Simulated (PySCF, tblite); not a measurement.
# C₂H₃F₃O: deprotonation

Aim: compute the deprotonation of C₂H₃F₃O (`OCC(F)(F)F`).

Computed with tblite 0.8.0 and PySCF 2.14.0 and routines of our own; the level stands in each step. Atoms count from 0.

## (1) The system as given

9 atoms, charge 0, multiplicity 1; geometry from: start built from the parent or by distance geometry.

## (2) Relaxing the molecule with GFN2-xTB

The job: settings as JSON, then the geometry in Å.

```
{"job": {"kind": "relax", "xc": "GFN2-xTB", "basis": "xTB"}, "charge": 0, "multiplicity": 1}
O     -1.433100    -0.471400    -0.006400
C     -0.468400     0.506300     0.147900
C      0.883300    -0.275700     0.054300
F      0.959100    -0.852600    -1.203100
F      1.949000     0.578800     0.149500
F      0.931100    -1.257800     1.003700
H     -1.851800    -0.434200    -0.919200
H     -0.435900     0.878700     1.239800
H     -0.506200     1.339800    -0.516800
```

Launch:

```console
> OMP_NUM_THREADS=1 python redox_run.py task.json out
```

The driver reads the jobs from task.json and runs them one after another.

What it wrote:

```text
step      E/eV     max force
  0    -654.65104    2.775
  1    -654.85791    1.085
  2    -654.91008    0.647
  3    -654.93891    0.466
  4    -654.95249    0.413
  5    -654.96763    0.364
  6    -654.97779    0.289
  7    -654.98641    0.274
  8    -654.99316    0.237
  9    -654.99980    0.250
 10    -655.00521    0.223
 11    -655.00952    0.189
 12    -655.01336    0.183
 13    -655.01714    0.177
 14    -655.02001    0.131
 15    -655.02170    0.103
 16    -655.02296    0.123
 17    -655.02421    0.155
 18    -655.02573    0.167
 19    -655.02768    0.175
 20    -655.03140    0.262
 21    -655.03374    0.265
 22    -655.03784    0.234
 23    -655.03932    0.139
 24    -655.03971    0.122
 25    -655.04015    0.060
 26    -655.04039    0.041
 27    -655.04062    0.033
 28    -655.04068    0.020
 29    -655.04071    0.015
 30    -655.04074    0.014
 31    -655.04076    0.011
 32    -655.04078    0.013
 33    -655.04079    0.014
 34    -655.04080    0.014
 35    -655.04081    0.009
```

The steps of the relaxation: (not every step is listed)

```csv
step,energy from step 0 (eV),largest force (eV/Å)
0,0.0000,2.7749
1,-0.2069,1.0854
2,-0.2590,0.6470
3,-0.2879,0.4657
4,-0.3015,0.4134
5,-0.3166,0.3645
6,-0.3268,0.2888
7,-0.3354,0.2737
8,-0.3421,0.2370
10,-0.3542,0.2230
12,-0.3623,0.1832
14,-0.3690,0.1312
16,-0.3719,0.1230
18,-0.3747,0.1665
20,-0.3804,0.2624
22,-0.3868,0.2345
24,-0.3887,0.1218
26,-0.3894,0.0408
28,-0.3896,0.0199
30,-0.3897,0.0142
31,-0.3897,0.0110
32,-0.3897,0.0127
33,-0.3898,0.0144
34,-0.3898,0.0139
35,-0.3898,0.0086
```

Distances of close pairs at the start and the end, largest changes first:

```csv
bond,before (Å),after (Å),change (Å)
C1–H7,1.154,1.093,-0.061
C2–F3,1.386,1.345,-0.040
O0–H6,1.005,0.966,-0.039
C1–H8,1.067,1.100,+0.033
C1–C2,1.564,1.532,-0.033
C2–F5,1.367,1.334,-0.033
C2–F4,1.369,1.340,-0.029
O0–C1,1.382,1.391,+0.009
```

The next job starts from the end point, and lists it.

## (3) Harmonic vibrations with GFN2-xTB

The job: settings as JSON, then the geometry in Å.

```
{"job": {"kind": "ir", "xc": "GFN2-xTB", "basis": "xTB"}, "charge": 0, "multiplicity": 1}
O     -1.592441    -0.274043    -0.000142
C     -0.468036     0.518915     0.207489
C      0.831856    -0.270090     0.024364
F      0.879996    -0.837955    -1.194409
F      1.906334     0.523776     0.127014
F      0.981193    -1.253972     0.912853
H     -1.576432    -0.649838    -0.889955
H     -0.511701     0.875949     1.239231
H     -0.423646     1.379244    -0.476804
```

What it wrote:

```text
mode    cm-1     km/mol
  1      75.2      4.27
  2     193.6      5.74
  3     299.0     40.70
  4     372.4     78.21
  5     399.6     82.06
  6     472.1      7.02
  7     492.9     25.69
  8     599.3     42.36
  9     797.5     17.08
 10     913.6     49.15
 11    1058.9    138.89
 12    1087.6    368.80
 13    1119.7    102.77
 14    1169.4     89.64
 15    1187.3    150.55
 16    1293.5     49.82
 17    1331.2     45.91
 18    1433.8      4.12
 19    2894.5     28.22
 20    3001.3      2.79
 21    3509.2     25.65
ZPE 141.768  H(298)-E 160.429  G(298)-E 63.434 kJ/mol  S 325.32 J/(mol K)
```

Which atoms move in the most intense modes:

```csv
cm⁻¹,km/mol,atoms
372,78.2,"H6 33 %, F4 20 %, F5 17 %"
400,82.1,"H6 31 %, O0 23 %, F4 17 %, F3 15 %"
1059,138.9,"C2 39 %, H7 20 %, H6 10 %"
1088,368.8,"C2 63 %, F4 17 %"
1120,102.8,"C1 41 %, O0 32 %, C2 13 %"
1169,89.6,"C2 47 %, H7 31 %"
1187,150.6,"C2 46 %, H8 13 %, C1 13 %, H6 12 %"
1294,49.8,"H8 60 %, H6 17 %, C1 12 %"
```

## (4) Geometry optimisation at PBE0-D3(BJ)/ma-def2-SVP

Settings changed since step 3:

```diff
@@ -1,2 +1,2 @@
-{"job": {"kind": "ir", "xc": "GFN2-xTB", "basis": "xTB"}, "charge": 0, "multiplicity": 1}
+{"job": {"xc": "PBE0", "basis": "ma-def2-SVP", "d3": "d3bj", "grid": 1, "kind": "geom"}, "charge": 0, "multiplicity": 1}
 O     -1.592441    -0.274043    -0.000142
```

What it wrote:

```text
step   0  E = -452.00731658  max force = 0.011230
step   1  E = -452.00398879  max force = 0.024192
step   2  E = -452.00693875  max force = 0.011561
step   3  E = -452.00754741  max force = 0.003164
step   4  E = -452.00763678  max force = 0.000944
step   5  E = -452.00767372  max force = 0.000969
step   6  E = -452.00769746  max force = 0.000900
step   7  E = -452.00770479  max force = 0.000468
step   8  E = -452.00770561  max force = 0.000166
optimisation converged
```

Wall time 38 s (1 thread of Intel Xeon Platinum 8488C, shared host); peak memory 0.48 GiB.

The steps of the relaxation: (the energy doesn't fall at every step)

```csv
step,energy from step 0 (eV),largest force component (eV/Å)
0,0.0000,0.5775
1,0.0906,1.2440
2,0.0103,0.5945
3,-0.0063,0.1627
4,-0.0087,0.0485
5,-0.0097,0.0498
6,-0.0104,0.0463
7,-0.0106,0.0241
8,-0.0106,0.0085
```

Close pairs (by a distance rule), those that changed most:

```csv
bond,before (Å),after (Å),change (Å)
C1–C2,1.532,1.519,-0.012
C1–H7,1.093,1.100,+0.007
C1–H8,1.100,1.106,+0.006
O0–C1,1.391,1.389,-0.003
C2–F5,1.334,1.332,-0.003
O0–H6,0.966,0.963,-0.003
C2–F4,1.340,1.337,-0.003
C2–F3,1.345,1.345,-0.000
```

The final coordinates are the input of the step that follows.

```csv
at the end point,value
point group (found at 0.08 Å tolerance),C1
"rotational constants (GHz, main isotopes)","5.340, 2.836, 2.804"
dipole moment (D),1.89
```

## (5) Harmonic vibrations (C₂H₃F₃O): PBE0-D3(BJ)/ma-def2-SVP

The job: settings as JSON, then the geometry in Å.

```
{"job": {"xc": "PBE0", "basis": "ma-def2-SVP", "d3": "d3bj", "grid": 2, "kind": "hessian"}, "charge": 0, "multiplicity": 1}
O      0.085431     1.602917    -0.190345
C      0.623334     0.343068     0.038301
C     -0.446589    -0.722533     0.204324
F     -1.231745    -0.775093    -0.886513
F      0.109620    -1.928482     0.361729
F     -1.237369    -0.495492     1.251234
H     -0.382377     1.605504    -1.032643
H      1.204443     0.383191     0.970982
H      1.296427     0.000918    -0.769607
```

What it wrote:

```text
coarse grid: 8376 points
cycle   1  E = -451.7878376016  dE =  9.230e-01  |g| = 9.328e-01  |ddm| = 3.129e+00
cycle   2  E = -451.6106119008  dE =  1.772e-01  |g| = 1.396e+00  |ddm| = 2.062e+00
cycle   3  E = -451.9423396428  dE = -3.317e-01  |g| = 6.385e-02  |ddm| = 1.269e+00
cycle   4  E = -451.9428483731  dE = -5.087e-04  |g| = 3.815e-02  |ddm| = 8.567e-02
cycle   5  E = -451.9431077844  dE = -2.594e-04  |g| = 8.417e-03  |ddm| = 3.784e-02
cycle   6  E = -451.9431184007  dE = -1.062e-05  |g| = 2.439e-03  |ddm| = 8.979e-03
cycle   7  E = -451.9431195705  dE = -1.170e-06  |g| = 2.871e-04  |ddm| = 2.357e-03
final grid: 84552 points
cycle   8  E = -452.0077717259  dE = -2.751e-05  |g| = 7.866e-03  |ddm| = 3.158e-02
cycle   9  E = -452.0077609440  dE =  1.078e-05  |g| = 1.118e-02  |ddm| = 1.522e-02
cycle  10  E = -452.0077833468  dE = -2.240e-05  |g| = 5.749e-04  |ddm| = 9.052e-03
cycle  11  E = -452.0077834142  dE = -6.740e-08  |g| = 1.866e-04  |ddm| = 7.087e-04
cycle  12  E = -452.0077834209  dE = -6.689e-09  |g| = 5.737e-05  |ddm| = 2.022e-04
cycle  13  E = -452.0077834214  dE = -4.877e-10  |g| = 1.481e-05  |ddm| = 4.860e-05
cycle  14  E = -452.0077834215  dE = -4.002e-11  |g| = 2.935e-06  |ddm| = 1.779e-05
converged SCF energy = -452.0077834215

mode    cm-1
  1     116.9
  2     222.2
  3     320.1
  4     388.7
  5     427.1
  6     542.2
  7     555.6
  8     677.5
  9     850.9
 10     949.8
 11    1136.5
 12    1181.2
 13    1212.7
 14    1271.5
 15    1310.8
 16    1382.3
 17    1446.7
 18    1467.0
 19    3055.1
 20    3156.9
 21    3881.7
ZPE 152.844  H(298)-E 170.480  G(298)-E 75.350 kJ/mol  S 319.07 J/(mol K)
```

Wall time 2.6 min (1 thread of Intel Xeon Platinum 8488C, shared host); peak memory 1.8 GiB.

Zero-point energy 152.84 kJ/mol (xTB gave 141.77).

## (6) Single point (C₂H₃F₃O): wB97X-D3(BJ)/ma-def2-TZVP

Geometry: PBE0-D3(BJ)/ma-def2-SVP.

Settings changed since step 5:

```diff
@@ -1,2 +1,2 @@
-{"job": {"xc": "PBE0", "basis": "ma-def2-SVP", "d3": "d3bj", "grid": 2, "kind": "hessian"}, "charge": 0, "multiplicity": 1}
+{"job": {"kind": "sp", "xc": "wB97X", "basis": "ma-def2-TZVP", "d3": "d3bj", "grid": 2}, "charge": 0, "multiplicity": 1}
 O      0.085431     1.602917    -0.190345
```

What it wrote:

```text
coarse grid: 8376 points
cycle   1  E = -452.8188219394  dE =  1.091e+00  |g| = 1.116e+00  |ddm| = 2.084e+00
cycle   2  E = -452.7975258336  dE =  2.130e-02  |g| = 1.275e+00  |ddm| = 1.308e+00
cycle   3  E = -453.0346353976  dE = -2.371e-01  |g| = 5.081e-02  |ddm| = 6.320e-01
cycle   4  E = -453.0351191691  dE = -4.838e-04  |g| = 2.011e-02  |ddm| = 5.521e-02
cycle   5  E = -453.0351960521  dE = -7.688e-05  |g| = 5.930e-03  |ddm| = 1.921e-02
cycle   6  E = -453.0352026206  dE = -6.569e-06  |g| = 2.415e-03  |ddm| = 6.214e-03
final grid: 84552 points
cycle   7  E = -453.0424002238  dE = -8.019e-05  |g| = 8.466e-03  |ddm| = 3.572e-02
cycle   8  E = -453.0424006156  dE = -3.918e-07  |g| = 8.093e-03  |ddm| = 7.030e-03
cycle   9  E = -453.0424089601  dE = -8.345e-06  |g| = 5.887e-04  |ddm| = 3.420e-03
cycle  10  E = -453.0424090138  dE = -5.361e-08  |g| = 2.055e-04  |ddm| = 4.565e-04
cycle  11  E = -453.0424090210  dE = -7.231e-09  |g| = 4.813e-05  |ddm| = 1.790e-04
converged SCF energy = -453.0424090210
```

Run time: 11 s. Hardware: 1 thread of Intel Xeon Platinum 8488C, shared host; peak memory 0.72 GiB.

## (7) Geometry optimisation with GFN2-xTB

This step treats C2H2F3O−, `[O-]CC(F)(F)F`.

The job: settings as JSON, then the geometry in Å.

```
{"job": {"kind": "relax", "xc": "GFN2-xTB", "basis": "xTB"}, "charge": -1, "multiplicity": 1}
O      0.101700     1.596800    -0.195600
C      0.612600     0.351700     0.015300
C     -0.429100    -0.730100     0.207500
F     -1.234200    -0.760500    -0.907100
F      0.106400    -1.932300     0.373100
F     -1.248400    -0.497200     1.242500
H      1.204900     0.389000     0.960000
H      1.307900     0.009900    -0.764600
```

What it wrote:

```text
step      E/eV     max force
  0    -646.38656    3.205
  1    -646.58608    1.240
  2    -646.63712    0.835
  3    -646.65969    0.344
  4    -646.66543    0.212
  5    -646.66812    0.212
  6    -646.67036    0.181
  7    -646.67265    0.168
  8    -646.67448    0.136
  9    -646.67568    0.111
 10    -646.67666    0.098
 11    -646.67760    0.116
 12    -646.67830    0.098
 13    -646.67873    0.059
 14    -646.67905    0.054
 15    -646.67935    0.051
 16    -646.67958    0.044
 17    -646.67971    0.023
 18    -646.67975    0.018
 19    -646.67977    0.010
 20    -646.67978    0.008
```

Relaxation path:

```csv
step,energy from step 0 (eV),largest force (eV/Å)
0,0.0000,3.2052
1,-0.1995,1.2403
2,-0.2506,0.8355
3,-0.2731,0.3443
4,-0.2789,0.2123
5,-0.2816,0.2120
6,-0.2838,0.1808
7,-0.2861,0.1680
8,-0.2879,0.1359
9,-0.2891,0.1114
10,-0.2901,0.0981
11,-0.2910,0.1160
12,-0.2917,0.0984
13,-0.2922,0.0594
14,-0.2925,0.0541
15,-0.2928,0.0514
16,-0.2930,0.0436
17,-0.2931,0.0228
18,-0.2932,0.0176
19,-0.2932,0.0105
20,-0.2932,0.0081
```

Close pairs (by a distance rule), those that changed most:

```csv
bond,before (Å),after (Å),change (Å)
O0–C1,1.362,1.282,-0.080
C1–C2,1.514,1.580,+0.066
C2–F4,1.326,1.374,+0.048
C1–H7,1.099,1.147,+0.047
C1–H6,1.116,1.147,+0.031
C2–F3,1.375,1.350,-0.025
C2–F5,1.340,1.352,+0.012
```

The end geometry stands in the next job.

[end of part 1 of 2]
